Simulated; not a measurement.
Compare A (`CC(N)CO`) with its isomer B (`CNC(C)O`).

Gas-phase electronic energies from the program, PBE0-D4/def2-TZVP geometries. CBS: MP2 limit from def2 TZ/QZ plus the TZ coupled-cluster correction, frozen cores. DFT in def2-TZVPP. B3LYP here is the variant with VWN-RPA as its local correlation; programs differ in this. One conformer a species, not always the lowest.

A:

```xyz
14

C     0.456    1.378   -0.144
C     0.286   -0.018    0.422
N     0.988   -0.975   -0.432
C    -1.179   -0.446    0.447
O    -1.698   -0.561   -0.851
H     0.038    1.435   -1.151
H     1.512    1.658   -0.190
H    -0.057    2.111    0.482
H     0.656   -0.027    1.459
H     1.114   -1.863    0.039
H     1.903   -0.634   -0.692
H    -1.264   -1.401    0.990
H    -1.779    0.292    0.987
H    -0.976   -0.950   -1.368
```

B:

```xyz
14

C    -0.861   -1.359   -0.638
N    -0.740    0.084   -0.680
C     0.515    0.615   -0.190
C     0.724    0.285    1.273
O     0.516    2.002   -0.418
H    -1.758   -1.658   -1.183
H    -0.002   -1.892   -1.077
H    -0.978   -1.702    0.391
H    -0.846    0.408   -1.635
H     1.377    0.243   -0.769
H     1.612    0.804    1.634
H     0.866   -0.786    1.434
H    -0.142    0.610    1.857
H    -0.282    2.347    0.000
```

Task: Which isomer does CCSD(T)/CBS put lower? Give the gap. (Best estimate.)

Result: Computed: A, by 3.9 kcal/mol.

Task: Give E(B) − E(A) in kcal/mol with HF/def2-TZVPP, B3LYP, CCSD(T)/def2-TZVPP, ωB97M-V, PBE0-D4, r2SCAN-D4, CCSD/def2-TZVPP. (Estimate.)

Result: the program gave: HF/def2-TZVPP 2.1, B3LYP 2.7, CCSD(T)/def2-TZVPP 3.8, ωB97M-V 3.7, PBE0-D4 3.6, r2SCAN-D4 3.3, CCSD/def2-TZVPP 3.7. None reverses the order clearly.

Largest T1 diagnostic: 0.010.

In def2-TZVPP, CCSD(T) changes the Hartree–Fock value by +1.7 kcal/mol (the triples alone add +0.1 kcal/mol) and MP2 changes it by +2.2 kcal/mol.

Wall-clock times of runs on species here (14 atoms): PBE0-D4/def2-TZVPP single point (2 runs), 2.6 to 3.4 s each; r2SCAN-D4/def2-TZVPP single point (2 runs), 4.5 to 6 s each; B97M-V/def2-TZVPP single point, 12 s; PBE0-D4/def2-TZVP relaxation (2 runs), 22 to 33 s each; PBE0-D4/def2-TZVP vibrational analysis, 3.3 min; CCSD(T)/def2-TZVPP single point (2 runs), 3.8 to 5.1 min each. They ran on 4 threads of Arm Neoverse V2. The hosts were shared, and the program was a development build.
